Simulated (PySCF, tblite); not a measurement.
# C₄H₆: deprotonation, NMR shifts, electronic excitations, part 3 of 4

tblite 0.8.0 and PySCF 2.14.0. Atoms count from 0. Earlier steps stand in the parts before.

## (24) Optimising the geometry at PBE0-D3(BJ)/ma-def2-SVP

This step treats C4H5−, `[CH-]=C=CC`.

Job settings and geometry (Å):

```
{"job": {"xc": "PBE0", "basis": "ma-def2-SVP", "d3": "d3bj", "grid": 1, "kind": "geom"}, "charge": -1, "multiplicity": 1}
C      2.017215     0.303269    -0.189500
C      0.843972    -0.097403    -0.376632
C     -0.370735    -0.649846    -0.204369
C     -1.578856     0.131293     0.230197
H      2.694688     0.816219    -0.868592
H     -0.557062    -1.691122    -0.484440
H     -2.334003     0.267417    -0.573510
H     -2.118322    -0.347756     1.069105
H     -1.281115     1.129306     0.561614
```

The log of the run:

```text
step   0  E = -155.03938480  max force = 0.043349
step   1  E = -155.04327561  max force = 0.013096
step   2  E = -155.04379116  max force = 0.011797
step   3  E = -155.04467849  max force = 0.003234
step   4  E = -155.04480560  max force = 0.001686
step   5  E = -155.04481313  max force = 0.000247
optimisation converged
```

Run time: 12 s. Hardware: 1 thread of Arm Neoverse V2, shared host.

The steps of the relaxation:

```tsv
step	energy from step 0 (eV)	largest force component (eV/Å)
0	0.0000	2.2291
1	-0.1059	0.6734
2	-0.1199	0.6066
3	-0.1440	0.1663
4	-0.1475	0.0867
5	-0.1477	0.0127
```

Close pairs (by a distance rule), those that changed most:

```tsv
bond	before (Å)	after (Å)	change (Å)
C0–C1	1.254	1.288	+0.034
C0–H4	1.088	1.102	+0.014
C3–H8	1.093	1.103	+0.010
C1–C2	1.346	1.353	+0.007
C2–H5	1.094	1.101	+0.006
C3–H7	1.106	1.112	+0.005
C2–C3	1.503	1.504	+0.002
C3–H6	1.111	1.112	+0.001
```

The end geometry stands in the next job.

```tsv
at the end point	value
point group (found at 0.08 Å tolerance)	C1
rotational constants (GHz, main isotopes)	36.258, 4.398, 4.071
```

## (25) Harmonic vibrations (C4H5−, [CH-]=C=CC, multiplicity 1): PBE0-D3(BJ)/ma-def2-SVP

Job settings and geometry (Å):

```
{"job": {"xc": "PBE0", "basis": "ma-def2-SVP", "d3": "d3bj", "grid": 2, "kind": "hessian"}, "charge": -1, "multiplicity": 1}
C      2.083700     0.290081    -0.088392
C      0.881663    -0.151695    -0.221405
C     -0.377855    -0.644469    -0.229027
C     -1.588085     0.135929     0.206599
H      2.574818     0.818837    -0.920584
H     -0.544655    -1.685492    -0.545386
H     -2.340784     0.284449    -0.598123
H     -2.137049    -0.335833     1.050730
H     -1.287570     1.140692     0.547820
```

The log of the run:

```text
coarse grid: 7448 points
cycle   1  E = -154.9294473326  dE =  2.716e-01  |g| = 4.899e-01  |ddm| = 3.541e+00
cycle   2  E = -154.8690446477  dE =  6.040e-02  |g| = 6.615e-01  |ddm| = 1.148e+01
cycle   3  E = -155.0185597213  dE = -1.495e-01  |g| = 6.859e-02  |ddm| = 1.071e+01
cycle   4  E = -155.0189313710  dE = -3.716e-04  |g| = 5.923e-02  |ddm| = 1.716e-01
cycle   5  E = -155.0198994561  dE = -9.681e-04  |g| = 1.571e-02  |ddm| = 1.549e-01
cycle   6  E = -155.0199641059  dE = -6.465e-05  |g| = 2.757e-03  |ddm| = 2.371e-02
cycle   7  E = -155.0199660102  dE = -1.904e-06  |g| = 6.447e-04  |ddm| = 1.742e-02
final grid: 71696 points
cycle   8  E = -155.0448319396  dE = -1.174e-05  |g| = 5.031e-03  |ddm| = 7.236e-02
cycle   9  E = -155.0448285282  dE =  3.411e-06  |g| = 6.115e-03  |ddm| = 3.138e-02
cycle  10  E = -155.0448395477  dE = -1.102e-05  |g| = 1.021e-03  |ddm| = 1.280e-02
cycle  11  E = -155.0448398562  dE = -3.085e-07  |g| = 1.258e-04  |ddm| = 2.029e-03
cycle  12  E = -155.0448398608  dE = -4.664e-09  |g| = 4.178e-05  |ddm| = 8.905e-04
cycle  13  E = -155.0448398613  dE = -4.439e-10  |g| = 2.361e-05  |ddm| = 3.258e-04
cycle  14  E = -155.0448398614  dE = -1.703e-10  |g| = 2.587e-06  |ddm| = 1.107e-04
cycle  15  E = -155.0448398615  dE = -6.565e-12  |g| = 8.905e-07  |ddm| = 4.468e-05
converged SCF energy = -155.0448398615

mode    cm-1
  1      87.4
  2     218.0
  3     395.5
  4     510.6
  5     566.1
  6     734.8
  7     796.0
  8     893.3
  9    1031.6
 10    1066.7
 11    1159.2
 12    1353.4
 13    1396.2
 14    1441.8
 15    1466.7
 16    1957.4
 17    2937.8
 18    2959.9
 19    3096.1
 20    3108.8
 21    3112.4
ZPE 181.173  H(298)-E 197.248  G(298)-E 110.135 kJ/mol  S 292.18 J/(mol K)
```

It took 77 s on 1 thread of Arm Neoverse V2, shared host; peak memory 1.4 GiB.

Zero-point energy 181.17 kJ/mol (xTB gave 174.87).

## (26) Single point (C4H5−, [CH-]=C=CC, multiplicity 1): wB97X-D3(BJ)/ma-def2-TZVP

Geometry: PBE0-D3(BJ)/ma-def2-SVP.

The job, as its differences from that of step 25:

```diff
@@ -1,2 +1,2 @@
-{"job": {"xc": "PBE0", "basis": "ma-def2-SVP", "d3": "d3bj", "grid": 2, "kind": "hessian"}, "charge": -1, "multiplicity": 1}
+{"job": {"kind": "sp", "xc": "wB97X", "basis": "ma-def2-TZVP", "d3": "d3bj", "grid": 2}, "charge": -1, "multiplicity": 1}
 C      2.083700     0.290081    -0.088392
```

The log of the run:

```text
coarse grid: 7448 points
cycle   1  E = -155.4213178556  dE =  3.734e-01  |g| = 4.121e-01  |ddm| = 2.304e+00
cycle   2  E = -155.4588081830  dE = -3.749e-02  |g| = 3.241e-01  |ddm| = 1.960e+00
cycle   3  E = -155.4868429714  dE = -2.803e-02  |g| = 4.641e-02  |ddm| = 8.878e-01
cycle   4  E = -155.4873352264  dE = -4.923e-04  |g| = 3.658e-02  |ddm| = 1.596e-01
cycle   5  E = -155.4877278301  dE = -3.926e-04  |g| = 5.440e-03  |ddm| = 9.318e-02
cycle   6  E = -155.4877542665  dE = -2.644e-05  |g| = 3.552e-03  |ddm| = 1.101e-01
cycle   7  E = -155.4877620186  dE = -7.752e-06  |g| = 1.045e-03  |ddm| = 6.696e-02
final grid: 71696 points
cycle   8  E = -155.4756969583  dE = -2.600e-05  |g| = 1.999e-03  |ddm| = 9.282e-02
cycle   9  E = -155.4756981948  dE = -1.237e-06  |g| = 1.261e-03  |ddm| = 3.056e-02
cycle  10  E = -155.4756986886  dE = -4.938e-07  |g| = 3.407e-04  |ddm| = 1.398e-02
cycle  11  E = -155.4756988225  dE = -1.339e-07  |g| = 1.736e-04  |ddm| = 1.596e-02
cycle  12  E = -155.4756988560  dE = -3.343e-08  |g| = 8.609e-05  |ddm| = 7.194e-03
cycle  13  E = -155.4756988711  dE = -1.516e-08  |g| = 3.850e-05  |ddm| = 7.898e-03
cycle  14  E = -155.4756988723  dE = -1.232e-09  |g| = 1.267e-05  |ddm| = 1.798e-03
converged SCF energy = -155.4756988723
```

Wall time 5 s (1 thread of Arm Neoverse V2, shared host); peak memory 0.6 GiB.

## (27) Single point (C₄H₅ radical): wB97X-D3(BJ)/ma-def2-TZVP

Geometry: PBE0-D3(BJ)/ma-def2-SVP, that of another charge or spin state.

The job, as its differences from that of step 26:

```diff
@@ -1,2 +1,2 @@
-{"job": {"kind": "sp", "xc": "wB97X", "basis": "ma-def2-TZVP", "d3": "d3bj", "grid": 2}, "charge": -1, "multiplicity": 1}
+{"job": {"kind": "sp", "xc": "wB97X", "basis": "ma-def2-TZVP", "d3": "d3bj", "grid": 2}, "charge": 0, "multiplicity": 2}
 C      2.083700     0.290081    -0.088392
```

The log of the run:

```text
final grid: 71696 points
cycle   1  E = -155.4145073204  dE = -3.323e-02  |g| = 1.440e-01  |ddm| = 7.149e-01
cycle   2  E = -155.4224558354  dE = -7.949e-03  |g| = 8.730e-02  |ddm| = 2.370e-01
cycle   3  E = -155.4263516798  dE = -3.896e-03  |g| = 2.247e-02  |ddm| = 9.085e-02
cycle   4  E = -155.4268079795  dE = -4.563e-04  |g| = 1.275e-02  |ddm| = 2.539e-02
cycle   5  E = -155.4272262716  dE = -4.183e-04  |g| = 4.564e-03  |ddm| = 4.145e-02
cycle   6  E = -155.4273005383  dE = -7.427e-05  |g| = 3.042e-03  |ddm| = 1.295e-02
cycle   7  E = -155.4273266829  dE = -2.614e-05  |g| = 1.487e-03  |ddm| = 8.797e-03
cycle   8  E = -155.4273382692  dE = -1.159e-05  |g| = 8.602e-04  |ddm| = 5.947e-03
cycle   9  E = -155.4273424406  dE = -4.171e-06  |g| = 3.850e-04  |ddm| = 4.198e-03
cycle  10  E = -155.4273430299  dE = -5.893e-07  |g| = 1.428e-04  |ddm| = 1.788e-03
cycle  11  E = -155.4273430813  dE = -5.138e-08  |g| = 4.710e-05  |ddm| = 5.512e-04
cycle  12  E = -155.4273430878  dE = -6.487e-09  |g| = 1.929e-05  |ddm| = 2.466e-04
converged SCF energy = -155.4273430878
```

It took 10 s on 1 thread of Arm Neoverse V2, shared host; peak memory 0.64 GiB.

## (28) Single point (C4H5−, [CH-]=C=CC, multiplicity 1): wB97X-D3(BJ)/ma-def2-TZVP in 1,4-dioxane

Geometry: PBE0-D3(BJ)/ma-def2-SVP.

The job, as its differences from that of step 27:

```diff
@@ -1,2 +1,2 @@
-{"job": {"kind": "sp", "xc": "wB97X", "basis": "ma-def2-TZVP", "d3": "d3bj", "grid": 2}, "charge": 0, "multiplicity": 2}
+{"job": {"kind": "sp", "xc": "wB97X", "basis": "ma-def2-TZVP", "d3": "d3bj", "grid": 2, "solvent": "1,4-dioxane"}, "charge": -1, "multiplicity": 1}
 C      2.083700     0.290081    -0.088392
```

The log of the run:

```text
final grid: 71696 points
cycle   1  E = -155.5273692712  dE = -9.317e-04  |g| = 1.996e-02  |ddm| = 7.859e-01
cycle   2  E = -155.5274719308  dE = -1.027e-04  |g| = 1.451e-02  |ddm| = 2.815e-01
cycle   3  E = -155.5275319074  dE = -5.998e-05  |g| = 3.761e-03  |ddm| = 7.625e-02
cycle   4  E = -155.5275383641  dE = -6.457e-06  |g| = 1.664e-03  |ddm| = 7.605e-02
cycle   5  E = -155.5275401108  dE = -1.747e-06  |g| = 4.102e-04  |ddm| = 4.668e-02
cycle   6  E = -155.5275402439  dE = -1.330e-07  |g| = 2.269e-04  |ddm| = 7.234e-03
cycle   7  E = -155.5275402812  dE = -3.730e-08  |g| = 5.507e-05  |ddm| = 1.663e-03
cycle   8  E = -155.5275402878  dE = -6.649e-09  |g| = 1.874e-05  |ddm| = 1.575e-03
converged SCF energy = -155.5275402878
```

Run time: 4.7 s. Hardware: 1 thread of Arm Neoverse V2, shared host; peak memory 0.64 GiB.

## (29) Deprotonation: wB97X-D3(BJ)/ma-def2-TZVP

This step combines the energies above: geometries from PBE0-D3(BJ)/ma-def2-SVP, zero-point and thermal terms from PBE0-D3(BJ)/ma-def2-SVP.

Job settings and geometry (Å):

```
{"job": {"kind": "ac", "geom": {"xc": "PBE0", "basis": "ma-def2-SVP", "d3": "d3bj", "grid": 1}, "hess": 1, "level": {"xc": "wB97X", "basis": "ma-def2-TZVP", "d3": "d3bj", "solvents": ["1,4-dioxane"]}}, "charge": 0, "multiplicity": 1}
C      2.092590     0.285347    -0.138525
C      0.864071    -0.167563    -0.165656
C     -0.366696    -0.618245    -0.191237
C     -1.582503     0.150949     0.233433
H      2.727008     0.158516     0.745636
H      2.527383     0.805890    -0.998921
H     -0.522172    -1.643878    -0.553732
H     -2.297756     0.243034    -0.600108
H     -2.106602    -0.367280     1.053001
H     -1.319655     1.161136     0.575978
```

Output (the driver's rows laid out field by field):

```text
deprotonation site by site, wB97X-D3(BJ)/ma-def2-TZVP // PBE0-D3(BJ)/ma-def2-SVP

row 1
  formula                 C4H5
  charge                  -1
  multiplicity            1
  smiles                  C=[C-]C=C
  kept                    yes
  pieces                  1
  point_group             C1
  atom                    3
  element                 C
  electronic              1661.12
  enthalpy                1628.64
  free_energy             1597.43
  solution                1,4-dioxane 1470.63
  vertical_detachment_ev  1.156
  share_gas               0.1546
  share_solution          1,4-dioxane 0.0301

row 2
  formula                 C4H5
  charge                  -1
  multiplicity            1
  smiles                  [CH2-]C#CC
  kept                    yes
  pieces                  1
  point_group             Cs
  atom                    2
  element                 C
  electronic              1660.26
  enthalpy                1628.28
  free_energy             1594.54
  solution                1,4-dioxane 1464.55
  vertical_detachment_ev  1.158
  share_gas               0.4961
  share_solution          1,4-dioxane 0.3497

row 3
  formula                 C4H5
  charge                  -1
  multiplicity            1
  smiles                  [CH-]=C=CC
  kept                    yes
  pieces                  1
  point_group             C1
  atom                    0
  element                 C
  electronic              1661.15
  enthalpy                1628.43
  free_energy             1595.41
  solution                1,4-dioxane 1463.13
  vertical_detachment_ev  1.316
  share_gas               0.3493
  share_solution          1,4-dioxane 0.6202
```

Wall time 7.7 min (1 thread of Arm Neoverse V2, shared host); peak memory 0.64 GiB.

Energy needed to remove a proton (kJ/mol, gas phase, 298 K for the thermal columns):

```tsv
site	product	electronic	enthalpy	free energy
C3	C=[C-]C=C	1661.1	1628.6	1597.4
C2	[CH2-]C#CC	1660.3	1628.3	1594.5
C0	[CH-]=C=CC	1661.2	1628.4	1595.4
```

Free energies in a continuum (kJ/mol, same sign; the bare proton is left unsolvated, so these are no solution acidities or basicities): 1,4-dioxane: C3 1470.6, C2 1464.5, C0 1463.1.

## (30) NMR shifts: GIAO PBE0/pcSseg-1

The job, as its differences from that of step 29:

```diff
@@ -1,2 +1,2 @@
-{"job": {"kind": "ac", "geom": {"xc": "PBE0", "basis": "ma-def2-SVP", "d3": "d3bj", "grid": 1}, "hess": 1, "level": {"xc": "wB97X", "basis": "ma-def2-TZVP", "d3": "d3bj", "solvents": ["1,4-dioxane"]}}, "charge": 0, "multiplicity": 1}
+{"job": {"kind": "nmr", "xc": "PBE0", "basis": "pcSseg-1", "pop": false}, "charge": 0, "multiplicity": 1}
 C      2.092590     0.285347    -0.138525
```

Method: GIAO PBE0/pcSseg-1 NMR shielding, non-relativistic, gas phase.

The log of the run:

```text
coarse grid: 8064 points
cycle   1  E = -155.7059296082  dE =  3.092e-01  |g| = 2.922e-01  |ddm| = 2.877e+00
cycle   2  E = -155.7095047019  dE = -3.575e-03  |g| = 2.805e-01  |ddm| = 5.058e-01
cycle   3  E = -155.7309325917  dE = -2.143e-02  |g| = 2.161e-02  |ddm| = 2.643e-01
cycle   4  E = -155.7309456777  dE = -1.309e-05  |g| = 1.988e-02  |ddm| = 2.891e-02
cycle   5  E = -155.7310459096  dE = -1.002e-04  |g| = 4.040e-03  |ddm| = 1.651e-02
cycle   6  E = -155.7310499583  dE = -4.049e-06  |g| = 9.977e-04  |ddm| = 3.590e-03
final grid: 77064 points
cycle   7  E = -155.7558272237  dE = -1.457e-05  |g| = 5.557e-03  |ddm| = 2.518e-02
cycle   8  E = -155.7558271777  dE =  4.607e-08  |g| = 5.646e-03  |ddm| = 8.815e-03
cycle   9  E = -155.7558354726  dE = -8.295e-06  |g| = 2.737e-04  |ddm| = 4.382e-03
cycle  10  E = -155.7558354885  dE = -1.590e-08  |g| = 1.002e-04  |ddm| = 2.634e-04
cycle  11  E = -155.7558354906  dE = -2.085e-09  |g| = 4.113e-05  |ddm| = 8.508e-05
cycle  12  E = -155.7558354910  dE = -4.168e-10  |g| = 9.875e-06  |ddm| = 3.713e-05
converged SCF energy = -155.7558354910

GIAO shielding tensors (ppm)
atom      isotropic    diamagn.    paramagn.     s11        s22        s33       span
  0 C      105.518     260.190    -154.671     19.327    129.988    167.240    147.913
  1 C      -39.873     264.206    -304.078    -73.750    -47.635      1.767     75.517
  2 C       93.023     258.028    -165.006      5.338    112.968    160.763    155.425
  3 C      167.558     247.763     -80.205    159.892    160.732    182.050     22.159
  4 H       26.370      29.438      -3.068     24.401     25.111     29.599      5.199
  5 H       26.371      29.421      -3.050     24.403     25.109     29.600      5.197
  6 H       26.026      30.049      -4.023     23.124     26.995     27.958      4.834
  7 H       29.523      28.748       0.774     25.540     27.370     35.659     10.119
  8 H       29.520      28.756       0.764     25.538     27.367     35.656     10.118
  9 H       29.623      30.161      -0.537     26.116     28.387     34.367      8.252
```

Wall time 3.4 s (1 thread of Arm Neoverse V2, shared host).

No reference compound was run at this level, so shieldings alone are listed. Atoms listed in one row are averaged.

```tsv
atoms	environment	σ (ppm)
C1	central carbon of an allene	-39.9
C2	terminal carbon of a cumulated C=C=C unit	93.0
C0	terminal carbon of a cumulated C=C=C unit	105.5
C3	allylic methyl carbon	167.6
H6	hydrogen on a terminal carbon of a cumulated C=C=C unit	26.03
H4, H5	hydrogen on a terminal carbon of a cumulated C=C=C unit	26.37
H7, H8, H9	hydrogen on an allylic methyl carbon	29.56
```

## (31) Electronic excitations: TDDFT B3LYP/def2-SVPD

The job, as its differences from that of step 30:

```diff
@@ -1,2 +1,2 @@
-{"job": {"kind": "nmr", "xc": "PBE0", "basis": "pcSseg-1", "pop": false}, "charge": 0, "multiplicity": 1}
+{"job": {"kind": "uv", "xc": "B3LYP", "basis": "def2-SVPD", "nstates": 6, "ntriplets": 0}, "charge": 0, "multiplicity": 1}
 C      2.092590     0.285347    -0.138525
```

Method: TDDFT B3LYP/def2-SVPD, vertical, gas phase, core orbitals frozen in the response.

The log of the run:

```text
coarse grid: 8064 points
cycle   1  E = -155.8086897135  dE =  2.574e-01  |g| = 3.190e-01  |ddm| = 6.092e+00
cycle   2  E = -155.8057969840  dE =  2.893e-03  |g| = 3.406e-01  |ddm| = 1.100e+00
cycle   3  E = -155.8391660849  dE = -3.337e-02  |g| = 2.547e-02  |ddm| = 5.238e-01
cycle   4  E = -155.8391789728  dE = -1.289e-05  |g| = 2.417e-02  |ddm| = 7.458e-02
cycle   5  E = -155.8393338378  dE = -1.549e-04  |g| = 4.852e-03  |ddm| = 3.538e-02
cycle   6  E = -155.8393399505  dE = -6.113e-06  |g| = 1.150e-03  |ddm| = 8.814e-03
final grid: 77064 points
cycle   7  E = -155.8721970042  dE = -2.149e-05  |g| = 3.868e-03  |ddm| = 1.142e-01
cycle   8  E = -155.8721958066  dE =  1.198e-06  |g| = 4.450e-03  |ddm| = 1.249e-02
cycle   9  E = -155.8722010423  dE = -5.236e-06  |g| = 3.919e-04  |ddm| = 6.238e-03
cycle  10  E = -155.8722010769  dE = -3.466e-08  |g| = 1.570e-04  |ddm| = 7.151e-04
cycle  11  E = -155.8722010835  dE = -6.539e-09  |g| = 4.272e-05  |ddm| = 3.033e-04
cycle  12  E = -155.8722010840  dE = -4.979e-10  |g| = 7.652e-06  |ddm| = 8.798e-05
converged SCF energy = -155.8722010840

Static polarisability (au): isotropic 54.158, principal 38.847 41.481 82.146

Singlet excitations
state   eV       nm        f      main configurations
  1   5.5606    223.0   0.00000   H->L 0.93
  2   6.1676    201.0   0.00001   H-1->L+1 0.96
  3   6.6935    185.2   0.00127   H->L+2 0.95
  4   6.8705    180.5   0.03398   H-1->L 0.55, H-1->L+2 0.33, H->L+1 0.12
  5   7.1797    172.7   0.08399   H-1->L+2 0.45, H->L+1 0.42
  6   7.4111    167.3   0.00115   H->L+3 0.98
```

Run time: 5.6 s. Hardware: 1 thread of Arm Neoverse V2, shared host; peak memory 0.54 GiB.

The orbitals next to the gap, with their largest atomic shares:

```tsv
orbital	eV	atoms
HOMO−3	-11.32	C3 42 %, H8 16 %, H7 16 %
HOMO−2	-10.31	C3 37 %, H9 21 %, C2 16 %
HOMO−1	-7.36	C0 41 %, C1 35 %, C2 8 %
HOMO	-7.01	C2 36 %, C1 33 %, C0 9 %
LUMO	-0.03	C0 27 %, C1 26 %, C2 13 %
LUMO+1	0.29	C2 30 %, C1 29 %, C0 13 %
LUMO+2	0.71	C0 30 %, C1 22 %, C3 10 %
```

With each of the 6 states as a Gaussian band of 0.4 eV half-width at 1/e, the curve within the window shown has maxima at 175 nm (ε 4,300) L/(mol cm). Beyond the last state computed it falls off for lack of states. The curve at chosen wavelengths:

| nm | ε (L/mol/cm) |
| --- | --- |
| 161 | 625 |
| 165 | 1761 |
| 168 | 2888 |
| 172 | 4066 |
| 175 | 4298 |
| 179 | 3725 |
| 182 | 2923 |
| 186 | 1818 |
| 189 | 1149 |
| 193 | 548 |
| 197 | 228 |
| 200 | 108 |
| 204 | 36 |
| 207 | 15 |
| 211 | 4 |
| 214 | 2 |
| 218 | 0 |
| 222 | 0 |
| 225 | 0 |
| 229 | 0 |
| 232 | 0 |
| 236 | 0 |
| 239 | 0 |
| 243 | 0 |
| 246 | 0 |
| 250 | 0 |

Ground-state properties from the same run:

```tsv
property	computed
dipole moment (D)	0.44
polarisability (Å³)	8.03
HOMO–LUMO gap (eV)	6.99
−ε(HOMO) (eV)	7.01
```

## (32) NMR shifts (C₄H₅−, [CH2-]C#CC, multiplicity 1): GIAO PBE0/pcSseg-1

Job settings and geometry (Å):

```
{"job": {"kind": "nmr", "xc": "PBE0", "basis": "pcSseg-1", "pop": false}, "charge": -1, "multiplicity": 1}
C      2.166902     0.225859    -0.181732
C      0.852735    -0.117729    -0.153307
C     -0.361567    -0.505412    -0.152635
C     -1.609826     0.198016     0.251759
H      2.833019     0.031700     0.668689
H      2.627699     0.671602    -1.072643
H     -2.332641     0.256983    -0.584167
H     -2.145510    -0.349619     1.050424
H     -1.461363     1.242303     0.622260
```

Level: GIAO PBE0/pcSseg-1 NMR shielding, non-relativistic, gas phase.

The log of the run:

```text
coarse grid: 7448 points
cycle   1  E = -155.0049756809  dE =  3.234e-01  |g| = 5.204e-01  |ddm| = 2.766e+00
cycle   2  E = -154.9936971462  dE =  1.128e-02  |g| = 5.857e-01  |ddm| = 2.724e+00
cycle   3  E = -155.0968260011  dE = -1.031e-01  |g| = 4.948e-02  |ddm| = 1.529e+00
cycle   4  E = -155.0966982898  dE =  1.277e-04  |g| = 5.348e-02  |ddm| = 1.099e-01
cycle   5  E = -155.0974731355  dE = -7.748e-04  |g| = 1.197e-02  |ddm| = 6.056e-02
cycle   6  E = -155.0975074961  dE = -3.436e-05  |g| = 2.707e-03  |ddm| = 1.340e-02
cycle   7  E = -155.0975092913  dE = -1.795e-06  |g| = 2.139e-04  |ddm| = 3.837e-03
final grid: 71696 points
cycle   8  E = -155.1229098760  dE = -1.177e-05  |g| = 5.252e-03  |ddm| = 2.415e-02
cycle   9  E = -155.1229089626  dE =  9.135e-07  |g| = 5.622e-03  |ddm| = 1.675e-02
cycle  10  E = -155.1229176716  dE = -8.709e-06  |g| = 2.451e-04  |ddm| = 8.031e-03
cycle  11  E = -155.1229176763  dE = -4.751e-09  |g| = 2.010e-04  |ddm| = 4.159e-04
cycle  12  E = -155.1229176870  dE = -1.067e-08  |g| = 5.593e-05  |ddm| = 2.468e-04
cycle  13  E = -155.1229176878  dE = -7.961e-10  |g| = 6.883e-06  |ddm| = 7.097e-05
converged SCF energy = -155.1229176878

GIAO shielding tensors (ppm)
atom      isotropic    diamagn.    paramagn.     s11        s22        s33       span
  0 C      158.807     259.270    -100.464    119.000    164.345    193.076     74.076
  1 C       19.160     261.398    -242.238    -88.872    -21.681    168.033    256.905
  2 C       84.056     267.304    -183.249    -30.089    124.904    157.353    187.442
  3 C      163.150     248.061     -84.911    149.241    156.620    183.588     34.347
  4 H       30.060      31.956      -1.896     25.672     29.482     35.027      9.356
  5 H       30.062      31.924      -1.862     25.670     29.488     35.028      9.358
  6 H       29.528      30.374      -0.846     25.580     27.913     35.090      9.510
  7 H       29.532      30.387      -0.855     25.572     27.920     35.105      9.533
  8 H       28.614      30.501      -1.888     24.434     27.205     34.203      9.769
```

It took 3 s on 1 thread of Arm Neoverse V2, shared host.

No reference compound was run at this level, so shieldings alone are listed. Atoms listed in one row are averaged.

```tsv
atoms	environment	σ (ppm)
C1	alkyne carbon	19.2
C2	alkyne carbon	84.1
C0	carbanion centre	158.8
C3	propargylic methyl carbon	163.2
H6, H7, H8	hydrogen on a propargylic methyl carbon	29.22
H4, H5	hydrogen on a carbanion centre	30.06
```

[end of part 3 of 4]
